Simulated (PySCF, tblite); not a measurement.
# C5H4N2O: Lewis adducts, NMR shifts

Aim: compute the Lewis adducts, NMR shifts of C5H4N2O (`O=Cc1cnccn1`).

Computed with tblite 0.8.0 and PySCF 2.14.0 and routines of our own; the level stands in each step. Atoms count from 0.

## (1) The starting structure

12 atoms, charge 0, multiplicity 1; geometry from: start built from the parent or by distance geometry.

## (2) Geometry optimisation with GFN2-xTB

Job settings and geometry (Å):

```
{"job": {"kind": "relax", "xc": "GFN2-xTB", "basis": "xTB"}, "charge": 0, "multiplicity": 1}
O      3.045400     0.309200    -0.056800
C      2.125200    -0.475600    -0.328400
C      0.731700    -0.175000    -0.101000
C      0.323500     1.083400     0.367800
N     -0.982200     1.384000     0.595100
C     -1.877600     0.415400     0.255800
C     -1.472000    -0.812300    -0.239100
N     -0.161800    -1.135400    -0.420900
H      2.359100    -1.497800    -0.702000
H      1.038300     1.836100     0.646000
H     -2.919400     0.656600     0.409600
H     -2.207900    -1.590000    -0.478300
```

Run with:

```console
OMP_NUM_THREADS=1 python redox_run.py task.json out
```

One launch serves the whole session: the jobs run in the order shown.

What it wrote:

```text
step      E/eV     max force
  0    -614.83632    3.017
  1    -614.95585    3.362
  2    -615.02381    0.890
  3    -615.03683    0.335
  4    -615.04197    0.146
  5    -615.04428    0.115
  6    -615.04538    0.106
  7    -615.04665    0.082
  8    -615.04737    0.068
  9    -615.04783    0.054
 10    -615.04817    0.070
 11    -615.04852    0.060
 12    -615.04884    0.054
 13    -615.04912    0.045
 14    -615.04936    0.045
 15    -615.04960    0.043
 16    -615.04985    0.052
 17    -615.05007    0.045
 18    -615.05024    0.035
 19    -615.05036    0.027
 20    -615.05042    0.018
 21    -615.05045    0.014
 22    -615.05047    0.008
```

Along the way:

| step | energy from step 0 (eV) | largest force (eV/Å) |
| --- | --- | --- |
| 0 | 0.0000 | 3.0169 |
| 1 | -0.1195 | 3.3615 |
| 2 | -0.1875 | 0.8899 |
| 3 | -0.2005 | 0.3353 |
| 4 | -0.2056 | 0.1455 |
| 5 | -0.2080 | 0.1151 |
| 6 | -0.2091 | 0.1061 |
| 7 | -0.2103 | 0.0824 |
| 8 | -0.2111 | 0.0681 |
| 9 | -0.2115 | 0.0545 |
| 10 | -0.2119 | 0.0702 |
| 11 | -0.2122 | 0.0595 |
| 12 | -0.2125 | 0.0536 |
| 13 | -0.2128 | 0.0454 |
| 14 | -0.2130 | 0.0451 |
| 15 | -0.2133 | 0.0426 |
| 16 | -0.2135 | 0.0516 |
| 17 | -0.2138 | 0.0448 |
| 18 | -0.2139 | 0.0349 |
| 19 | -0.2140 | 0.0271 |
| 20 | -0.2141 | 0.0180 |
| 21 | -0.2141 | 0.0140 |
| 22 | -0.2142 | 0.0083 |

Close pairs (by a distance rule), those that changed most:

| bond | before (Å) | after (Å) | change (Å) |
| --- | --- | --- | --- |
| C6–N7 | 1.362 | 1.319 | -0.043 |
| N4–C5 | 1.362 | 1.324 | -0.038 |
| O0–C1 | 1.240 | 1.202 | -0.038 |
| C3–N4 | 1.359 | 1.322 | -0.037 |
| C1–C2 | 1.444 | 1.478 | +0.034 |
| C2–N7 | 1.350 | 1.334 | -0.017 |
| C6–H11 | 1.097 | 1.081 | -0.016 |
| C5–C6 | 1.384 | 1.394 | +0.009 |

The next job starts from the end point, and lists it.

## (3) Vibrational analysis with GFN2-xTB

Job settings and geometry (Å):

```
{"job": {"kind": "ir", "xc": "GFN2-xTB", "basis": "xTB"}, "charge": 0, "multiplicity": 1}
O      3.052495     0.269213    -0.079343
C      2.140459    -0.478225    -0.309908
C      0.713908    -0.152610    -0.102763
C      0.296604     1.085369     0.393256
N     -0.983704     1.363332     0.571741
C     -1.855622     0.417582     0.260035
C     -1.445981    -0.819743    -0.233973
N     -0.170203    -1.101687    -0.412984
H      2.291520    -1.498519    -0.705275
H      1.012658     1.854228     0.646971
H     -2.898860     0.657986     0.410092
H     -2.150877    -1.598296    -0.489903
```

What it wrote:

```text
mode    cm-1     km/mol
  1      84.9      6.63
  2     155.8      4.97
  3     187.4      4.39
  4     304.8     12.22
  5     398.6     17.89
  6     459.6      0.09
  7     591.3      4.46
  8     652.5     25.45
  9     720.1      0.38
 10     790.9      3.04
 11     842.6     53.42
 12     902.1      0.09
 13     912.9      0.02
 14     925.5      0.36
 15    1023.9     34.92
 16    1092.4      6.29
 17    1151.3     11.55
 18    1209.3     27.74
 19    1223.5     13.42
 20    1251.0      0.60
 21    1330.3     29.20
 22    1355.5      2.11
 23    1429.5     41.45
 24    1525.5     10.73
 25    1566.1     21.31
 26    1762.4    281.83
 27    2808.5     81.38
 28    3066.3      5.91
 29    3074.4     24.30
 30    3078.5      5.41
ZPE 214.595  H(298)-E 234.549  G(298)-E 133.244 kJ/mol  S 339.78 J/(mol K)
```

Which atoms move in the most intense modes:

| cm⁻¹ | km/mol | atoms |
| --- | --- | --- |
| 652 | 25.4 | C1 27 %, C6 18 %, O0 11 % |
| 843 | 53.4 | C1 30 %, C6 17 %, N4 17 %, C3 13 % |
| 1024 | 34.9 | N7 32 %, C3 28 %, H9 11 %, C5 11 % |
| 1209 | 27.7 | H9 29 %, H10 23 %, C2 16 % |
| 1330 | 29.2 | H8 65 %, C1 11 % |
| 1430 | 41.5 | C2 20 %, C6 16 %, C3 13 %, C5 10 % |
| 1762 | 281.8 | C1 59 %, O0 39 % |
| 2808 | 81.4 | H8 94 % |

## (4) Geometry optimisation at PBE0-D3(BJ)/ma-def2-SVP

Settings changed since step 3:

```diff
@@ -1,2 +1,2 @@
-{"job": {"kind": "ir", "xc": "GFN2-xTB", "basis": "xTB"}, "charge": 0, "multiplicity": 1}
+{"job": {"xc": "PBE0", "basis": "ma-def2-SVP", "d3": "d3bj", "grid": 1, "kind": "geom"}, "charge": 0, "multiplicity": 1}
 O      3.052495     0.269213    -0.079343
```

What it wrote:

```text
step   0  E = -376.95519850  max force = 0.010365
step   1  E = -376.95617598  max force = 0.001867
step   2  E = -376.95618527  max force = 0.000217
optimisation converged
```

Run time: 28 s. Hardware: 1 thread of Arm Neoverse V1, shared host; peak memory 0.62 GiB.

The steps of the relaxation:

| step | energy from step 0 (eV) | largest force component (eV/Å) |
| --- | --- | --- |
| 0 | 0.0000 | 0.5330 |
| 1 | -0.0266 | 0.0960 |
| 2 | -0.0269 | 0.0112 |

Close pairs (by a distance rule), those that changed most:

| bond | before (Å) | after (Å) | change (Å) |
| --- | --- | --- | --- |
| C5–H10 | 1.081 | 1.095 | +0.014 |
| C6–H11 | 1.081 | 1.095 | +0.014 |
| C3–H9 | 1.081 | 1.095 | +0.014 |
| C1–H8 | 1.105 | 1.117 | +0.012 |
| C1–C2 | 1.478 | 1.489 | +0.011 |
| C6–N7 | 1.319 | 1.326 | +0.007 |
| N4–C5 | 1.324 | 1.330 | +0.007 |
| C3–N4 | 1.322 | 1.328 | +0.006 |

The final coordinates are the input of the step that follows.

| at the end point | value |
| --- | --- |
| point group (found at 0.08 Å tolerance) | Cs |
| rotational constants (GHz, main isotopes) | 5.520, 1.652, 1.271 |
| dipole moment (D) | 3.07 |

## (5) Harmonic vibrations (C5H4N2O): PBE0-D3(BJ)/ma-def2-SVP

Job settings and geometry (Å):

```
{"job": {"xc": "PBE0", "basis": "ma-def2-SVP", "d3": "d3bj", "grid": 2, "kind": "hessian"}, "charge": 0, "multiplicity": 1}
O      3.050459     0.261882    -0.031483
C      2.147780    -0.491822    -0.291837
C      0.709004    -0.158595    -0.100404
C      0.303353     1.085978     0.399968
N     -0.980816     1.377323     0.573594
C     -1.857151     0.430995     0.248528
C     -1.454039    -0.811991    -0.252665
N     -0.172656    -1.104508    -0.427033
H      2.318648    -1.516313    -0.701560
H      1.049847     1.844111     0.657140
H     -2.919101     0.658890     0.388925
H     -2.190901    -1.578558    -0.514290
```

What it wrote:

```text
coarse grid: 11120 points
cycle   1  E = -376.7900411618  dE =  1.490e+00  |g| = 7.222e-01  |ddm| = 5.086e+00
cycle   2  E = -376.3748854943  dE =  4.152e-01  |g| = 1.597e+00  |ddm| = 9.635e+00
cycle   3  E = -376.9007943235  dE = -5.259e-01  |g| = 9.493e-02  |ddm| = 8.653e+00
cycle   4  E = -376.9007838310  dE =  1.049e-05  |g| = 9.716e-02  |ddm| = 3.232e-01
cycle   5  E = -376.9029401327  dE = -2.156e-03  |g| = 1.583e-02  |ddm| = 1.417e-01
cycle   6  E = -376.9029804772  dE = -4.034e-05  |g| = 9.227e-03  |ddm| = 3.915e-02
cycle   7  E = -376.9029997168  dE = -1.924e-05  |g| = 1.487e-03  |ddm| = 1.285e-02
cycle   8  E = -376.9030001430  dE = -4.262e-07  |g| = 6.082e-04  |ddm| = 6.482e-03
final grid: 110720 points
cycle   9  E = -376.9561860550  dE = -1.326e-05  |g| = 1.025e-02  |ddm| = 8.499e-02
cycle  10  E = -376.9561255797  dE =  6.048e-05  |g| = 2.024e-02  |ddm| = 5.350e-02
cycle  11  E = -376.9562078964  dE = -8.232e-05  |g| = 1.837e-03  |ddm| = 4.186e-02
cycle  12  E = -376.9562086550  dE = -7.587e-07  |g| = 4.003e-04  |ddm| = 3.625e-03
cycle  13  E = -376.9562086908  dE = -3.572e-08  |g| = 1.623e-04  |ddm| = 8.361e-04
cycle  14  E = -376.9562086970  dE = -6.259e-09  |g| = 4.481e-05  |ddm| = 2.617e-04
cycle  15  E = -376.9562086974  dE = -4.105e-10  |g| = 1.668e-05  |ddm| = 8.106e-05
cycle  16  E = -376.9562086975  dE = -5.889e-11  |g| = 4.794e-06  |ddm| = 3.057e-05
converged SCF energy = -376.9562086975

mode    cm-1
  1     113.2
  2     212.9
  3     214.0
  4     408.7
  5     462.3
  6     480.4
  7     619.1
  8     702.1
  9     771.8
 10     859.4
 11     869.7
 12     968.5
 13     991.9
 14    1028.2
 15    1043.5
 16    1089.5
 17    1202.5
 18    1276.2
 19    1306.8
 20    1317.5
 21    1384.2
 22    1450.6
 23    1520.2
 24    1645.8
 25    1656.4
 26    1853.1
 27    2980.0
 28    3190.2
 29    3204.2
 30    3210.8
ZPE 227.492  H(298)-E 246.072  G(298)-E 147.457 kJ/mol  S 330.76 J/(mol K)
```

Wall time 8.3 min (1 thread of Arm Neoverse V1, shared host); peak memory 2.3 GiB.

Zero-point energy 227.49 kJ/mol (xTB gave 214.59).

## (6) Relaxing the molecule with GFN2-xTB

This step treats CH3−, `[CH3-]`.

Job settings and geometry (Å):

```
{"job": {"kind": "relax", "xc": "GFN2-xTB", "basis": "xTB"}, "charge": -1, "multiplicity": 1}
C      0.027200     0.007900     0.267000
H      1.023800    -0.155000    -0.116000
H     -0.617000    -0.825100    -0.083400
H     -0.413600     0.981800    -0.113400
```

What it wrote:

```text
step      E/eV     max force
  0    -101.02231    2.180
  1    -101.10069    1.383
  2    -101.16277    0.484
  3    -101.17135    0.432
  4    -101.17814    0.217
  5    -101.18012    0.077
  6    -101.18028    0.037
  7    -101.18031    0.011
  8    -101.18032    0.006
```

Relaxation path:

| step | energy from step 0 (eV) | largest force (eV/Å) |
| --- | --- | --- |
| 0 | 0.0000 | 2.1802 |
| 1 | -0.0784 | 1.3834 |
| 2 | -0.1405 | 0.4838 |
| 3 | -0.1490 | 0.4321 |
| 4 | -0.1558 | 0.2173 |
| 5 | -0.1578 | 0.0771 |
| 6 | -0.1580 | 0.0373 |
| 7 | -0.1580 | 0.0106 |
| 8 | -0.1580 | 0.0057 |

Close pairs (by a distance rule), those that changed most:

| bond | before (Å) | after (Å) | change (Å) |
| --- | --- | --- | --- |
| C0–H1 | 1.080 | 1.146 | +0.066 |
| C0–H2 | 1.110 | 1.146 | +0.036 |
| C0–H3 | 1.135 | 1.146 | +0.011 |

The next job starts from the end point, and lists it.

## (7) Infrared spectrum with GFN2-xTB

Job settings and geometry (Å):

```
{"job": {"kind": "ir", "xc": "GFN2-xTB", "basis": "xTB"}, "charge": -1, "multiplicity": 1}
C      0.011892     0.008874     0.369951
H      1.020904    -0.134785    -0.154118
H     -0.622212    -0.813711    -0.114189
H     -0.390116     0.949167    -0.147352
```

What it wrote:

```text
mode    cm-1     km/mol
  1    1317.2     37.16
  2    1605.1     87.76
  3    1605.7     87.93
  4    2337.7   1009.11
  5    2337.9   1008.14
  6    2465.8     84.13
ZPE 69.799  H(298)-E 79.759  G(298)-E 22.021 kJ/mol  S 193.66 J/(mol K)
```

Which atoms move in the most intense modes:

| cm⁻¹ | km/mol | atoms |
| --- | --- | --- |
| 1317 | 37.2 | H3 27 %, H1 27 %, H2 27 %, C0 18 % |
| 1605 | 87.8 | H3 43 %, H1 39 %, H2 10 % |
| 1606 | 87.9 | H2 52 %, H1 23 %, H3 19 % |
| 2338 | 1009.1 | H1 56 %, H3 32 % |
| 2338 | 1008.1 | H2 57 %, H3 30 % |
| 2466 | 84.1 | H2 33 %, H3 33 %, H1 33 % |

## (8) Geometry optimisation at PBE0-D3(BJ)/ma-def2-SVP

This step treats CH3−, `[CH3-]`.

Job settings and geometry (Å):

```
{"job": {"xc": "PBE0", "basis": "ma-def2-SVP", "d3": "d3bj", "grid": 1, "kind": "geom"}, "charge": -1, "multiplicity": 1}
C      0.011892     0.008874     0.369951
H      1.020904    -0.134785    -0.154118
H     -0.622212    -0.813711    -0.114189
H     -0.390116     0.949167    -0.147352
```

What it wrote:

```text
step   0  E = -39.74743337  max force = 0.028037
step   1  E = -39.74916749  max force = 0.012588
step   2  E = -39.74984340  max force = 0.004547
step   3  E = -39.74999671  max force = 0.002088
step   4  E = -39.75001481  max force = 0.000865
step   5  E = -39.75001674  max force = 0.000125
optimisation converged
```

It took 1.1 s on 1 thread of Arm Neoverse V1, shared host.

Step by step:

| step | energy from step 0 (eV) | largest force component (eV/Å) |
| --- | --- | --- |
| 0 | 0.0000 | 1.4417 |
| 1 | -0.0472 | 0.6473 |
| 2 | -0.0656 | 0.2338 |
| 3 | -0.0698 | 0.1074 |
| 4 | -0.0702 | 0.0445 |
| 5 | -0.0703 | 0.0064 |

Distances of close pairs at the start and the end, largest changes first:

| bond | before (Å) | after (Å) | change (Å) |
| --- | --- | --- | --- |
| C0–H3 | 1.146 | 1.112 | -0.034 |
| C0–H1 | 1.146 | 1.112 | -0.034 |
| C0–H2 | 1.146 | 1.112 | -0.034 |

The next job starts from the end point, and lists it.

| at the end point | value |
| --- | --- |
| point group (found at 0.08 Å tolerance) | C3v |
| rotational constants (GHz, main isotopes) | 252.2, 251.9, 153.6 |

## (9) Harmonic vibrations (CH₃−): PBE0-D3(BJ)/ma-def2-SVP

Job settings and geometry (Å):

```
{"job": {"xc": "PBE0", "basis": "ma-def2-SVP", "d3": "d3bj", "grid": 2, "kind": "hessian"}, "charge": -1, "multiplicity": 1}
C      0.132473    -0.101303     0.226832
H      0.872309    -0.010293    -0.598983
H     -0.683927    -0.781647    -0.101811
H     -0.300412     0.903247     0.428426
```

What it wrote:

```text
coarse grid: 2952 points
cycle   1  E = -39.6300159386  dE = -1.044e-01  |g| = 5.493e-01  |ddm| = 1.601e+00
cycle   2  E = -39.3359456765  dE =  2.941e-01  |g| = 1.016e+00  |ddm| = 2.922e+00
cycle   3  E = -39.7426731596  dE = -4.067e-01  |g| = 4.022e-02  |ddm| = 2.512e+00
cycle   4  E = -39.7435272893  dE = -8.541e-04  |g| = 8.000e-03  |ddm| = 1.727e-01
cycle   5  E = -39.7435428731  dE = -1.558e-05  |g| = 2.680e-03  |ddm| = 1.109e-02
cycle   6  E = -39.7435450008  dE = -2.128e-06  |g| = 7.346e-04  |ddm| = 3.839e-03
final grid: 27328 points
cycle   7  E = -39.7500081730  dE = -2.566e-06  |g| = 3.184e-03  |ddm| = 9.447e-03
cycle   8  E = -39.7500023860  dE =  5.787e-06  |g| = 5.374e-03  |ddm| = 8.905e-03
cycle   9  E = -39.7500113056  dE = -8.920e-06  |g| = 5.188e-05  |ddm| = 5.908e-03
cycle  10  E = -39.7500113081  dE = -2.477e-09  |g| = 1.952e-05  |ddm| = 2.224e-04
cycle  11  E = -39.7500113084  dE = -2.870e-10  |g| = 3.877e-06  |ddm| = 9.113e-05
cycle  12  E = -39.7500113084  dE = -1.455e-11  |g| = 8.003e-07  |ddm| = 1.861e-05
converged SCF energy = -39.7500113084

mode    cm-1
  1     792.4
  2    1402.7
  3    1403.3
  4    2930.6
  5    3040.5
  6    3042.0
ZPE 75.434  H(298)-E 85.600  G(298)-E 27.813 kJ/mol  S 193.82 J/(mol K)
```

Run time: 2.3 s. Hardware: 1 thread of Arm Neoverse V1, shared host.

Zero-point energy 75.43 kJ/mol (xTB gave 69.80).

## (10) Single point (C₅H₄N₂O): wB97X-D3(BJ)/ma-def2-SVP

Geometry: PBE0-D3(BJ)/ma-def2-SVP.

Job settings and geometry (Å):

```
{"job": {"kind": "sp", "xc": "wB97X", "basis": "ma-def2-SVP", "d3": "d3bj", "grid": 2}, "charge": 0, "multiplicity": 1}
O      3.050459     0.261882    -0.031483
C      2.147780    -0.491822    -0.291837
C      0.709004    -0.158595    -0.100404
C      0.303353     1.085978     0.399968
N     -0.980816     1.377323     0.573594
C     -1.857151     0.430995     0.248528
C     -1.454039    -0.811991    -0.252665
N     -0.172656    -1.104508    -0.427033
H      2.318648    -1.516313    -0.701560
H      1.049847     1.844111     0.657140
H     -2.919101     0.658890     0.388925
H     -2.190901    -1.578558    -0.514290
```

What it wrote:

```text
coarse grid: 11120 points
cycle   1  E = -377.2923414794  dE =  1.831e+00  |g| = 8.326e-01  |ddm| = 4.947e+00
cycle   2  E = -377.1917311973  dE =  1.006e-01  |g| = 1.189e+00  |ddm| = 4.251e+00
cycle   3  E = -377.4548144132  dE = -2.631e-01  |g| = 8.428e-02  |ddm| = 3.163e+00
cycle   4  E = -377.4562327910  dE = -1.418e-03  |g| = 5.410e-02  |ddm| = 2.448e-01
cycle   5  E = -377.4569450556  dE = -7.123e-04  |g| = 1.520e-02  |ddm| = 1.390e-01
cycle   6  E = -377.4570186498  dE = -7.359e-05  |g| = 4.914e-03  |ddm| = 5.922e-02
cycle   7  E = -377.4570295341  dE = -1.088e-05  |g| = 1.989e-03  |ddm| = 2.500e-02
cycle   8  E = -377.4570314486  dE = -1.914e-06  |g| = 9.352e-04  |ddm| = 1.110e-02
final grid: 110720 points
cycle   9  E = -377.5019474466  dE = -1.647e-05  |g| = 5.384e-03  |ddm| = 5.172e-02
cycle  10  E = -377.5019435375  dE =  3.909e-06  |g| = 7.329e-03  |ddm| = 1.873e-02
cycle  11  E = -377.5019532069  dE = -9.669e-06  |g| = 3.524e-04  |ddm| = 1.193e-02
cycle  12  E = -377.5019532390  dE = -3.215e-08  |g| = 2.156e-04  |ddm| = 9.806e-04
cycle  13  E = -377.5019532555  dE = -1.648e-08  |g| = 5.959e-05  |ddm| = 4.285e-04
cycle  14  E = -377.5019532572  dE = -1.695e-09  |g| = 2.647e-05  |ddm| = 1.482e-04
converged SCF energy = -377.5019532572
```

It took 12 s on 1 thread of Arm Neoverse V1, shared host; peak memory 0.85 GiB.

The fields below are evaluated on a grid from the run's orbitals.

Frontier orbitals at wB97X/ma-def2-SVP, with the share of their density that lies nearest to each atom:

| orbital | energy (eV) | lies on |
| --- | --- | --- |
| HOMO | -10.13 | N4 25 %; O0 20 %; N7 17 % |
| LUMO | -0.61 | C1, C2, C5 about 16 % each; O0 15 %; N7 15 % |

ELF in a plane through or near 12 of the atoms.

Ten even steps from ' ' (0.00) to '@' (1.00):
```
                                                        
                                                        
                                                        
                        ..::..      ..--..              
            --**++      **##**..  ..%%@@%%::            
          --@@@@@@##  ..%%@@@@--..**@@@@@@%%            
          ::@@@@@@@@  ..%%@@%%**==##@@@@@@**            
            **@@@@%%..  **----%%==--%%@@**..            
      ::::..::++::--%%**++%%**##::..++==                
    ..**##%%####====@@--**==--..**%%%%++++####--        
    ::**%%@@==****++**==--##--  --==--==@@@@@@%%::      
    ..++##%%==##**  ..++%%##====####::++@@@@@@@@--      
      ..--**%%%%++  --**--%%****::==**--##@@@@**..      
        ..--++**....@@@@@@++**##::####..  ..--          
            ..    ==@@@@@@##::##@@@@@@--                
                  ++@@@@@@::  ==%%%%%%==                
                    **##++    ..++**==..                
                                                        
                                                        
                                                        
```
The map spans 11.3 Å across and 9.2 Å up, centred on the molecule. Atoms in the plane (x, y in Å): O0 (-3.0, -0.4), C1 (-2.2, 0.4), C2 (-0.7, 0.1), C3 (-0.2, -1.2), N4 (1.1, -1.4), C5 (1.9, -0.4), C6 (1.4, 0.9), N7 (0.1, 1.2), H8 (-2.4, 1.5), H9 (-0.9, -2.0), H10 (3.0, -0.6), H11 (2.1, 1.8).

log10 of the density (e/Å³) in the same plane.

Ten even steps from ' ' (-4.0) to '@' (2.3):
```
                                                        
                                                        
                ..........................              
          ....::::::::::::::::::::::::::::..            
        ....::------::----====------====--::..          
      ....--====++==--==++++++++==++++++==--::..        
      ..::--==****++====++**************++--::..        
    ..::::--++******++++**##%%****##****++--::..        
  ..::--====++**##****************##**++==----::..      
  ..::====++****%%******@@**++++********++====--::..    
  ..--==++**%%##********##**++++****%%******==--::..    
  ..--==++**####**++++**************##******++--::..    
  ..::--==++++++++==++++**%%**##%%##**++++++==--::..    
    ..::--==========++**********####**====----::..      
      ..::::------==++****++++******++==--::....        
          ......::--==================--::..            
                ..::--------::--------::..              
                  ....::::....::::::....                
                                                        
                                                        
```
The map spans 11.3 Å across and 9.2 Å up, centred on the molecule. Atoms in the plane (x, y in Å): O0 (-3.0, -0.4), C1 (-2.2, 0.4), C2 (-0.7, 0.1), C3 (-0.2, -1.2), N4 (1.1, -1.4), C5 (1.9, -0.4), C6 (1.4, 0.9), N7 (0.1, 1.2), H8 (-2.4, 1.5), H9 (-0.9, -2.0), H10 (3.0, -0.6), H11 (2.1, 1.8).

On the surface of density 0.002 e/bohr³ the electrostatic potential runs from -1.48 V near O0 to 1.38 V near H11.

[end of part 1 of 4]
